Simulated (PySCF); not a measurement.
PySCF input:

```python
from pyscf import gto, scf, dft

mol = gto.M(
    atom='''
    C    -0.03124793   -0.06375843   -1.25786558
    C     0.00426770   -0.02343511   -0.00300284
    H     0.07165628   -0.76285566   -2.05909856
    O     0.01127814    0.16075211    1.20303864
    ''',
    basis='def2-tzvpd',
    charge=-1,
    spin=0,
    verbose=4,
)

mf = dft.RKS(mol, xc='tpssh').density_fit(auxbasis='def2-universal-jkfit')
mf.grids.level = 3
mf.conv_tol = 1e-9
mf.max_cycle = 100
mf.max_memory = 1500
mf.kernel()
if not mf.converged:
    mf = mf.newton()
    mf.kernel(mf.make_rdm1())
mf.analyze()
```

Problem. Which total energy does the run end on?

Solution. -152.07014 Eh (TPSSh/def2-TZVPD).
